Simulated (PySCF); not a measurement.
Gas-phase reaction: 3 C4H6 (cyclic) → 3 C3H4 (propyne) + C3H6 (cyclic)

Computed with PySCF and rigid-rotor harmonic-oscillator thermochemistry at 1 bar. The comparison is the NASA 1993 polynomial table, which mixes measured and estimated data. † marks an energy on the PBE0/def2-TZVP geometry and frequencies; other levels use their own. MP2 and CCSD(T) freeze the core. 6-31G* has spherical d functions here. All species are closed-shell singlets. MP2 isn't extrapolated to the basis-set limit. CCSD(T) isn't extrapolated to the basis-set limit. The table's entry may be an old estimate for C4H6 (cyclic) (not checked at source).

```json
[
 {"level": "table", "ΔH°(298 K), kJ": "136.7"},
 {"level": "CCSD(T)/def2-TZVPP†", "ΔH°(298 K), kJ": "…"},
 {"level": "HF/6-31G*", "ΔH°(298 K), kJ": "104.4"},
 {"level": "HF/def2-TZVP†", "ΔH°(298 K), kJ": "…"},
 {"level": "M06-2X/def2-TZVP†", "ΔH°(298 K), kJ": "108.3"},
 {"level": "MP2/def2-TZVPP†", "ΔH°(298 K), kJ": "118.7"},
 {"level": "PBE0/def2-QZVP†", "ΔH°(298 K), kJ": "174.6"},
 {"level": "PBE0/def2-TZVP", "ΔH°(298 K), kJ": "…"},
 {"level": "LDA/def2-TZVP†", "ΔH°(298 K), kJ": "241.3"},
 {"level": "ωB97X-V/def2-TZVP†", "ΔH°(298 K), kJ": "…"}
]
```

Question: What belongs in the gaps?

Answer: 
- CCSD(T)/def2-TZVPP†, ΔH°(298 K), kJ: 129.8
- HF/def2-TZVP†, ΔH°(298 K), kJ: 68.6
- PBE0/def2-TZVP, ΔH°(298 K), kJ: 176.8
- ωB97X-V/def2-TZVP†, ΔH°(298 K), kJ: 163.9
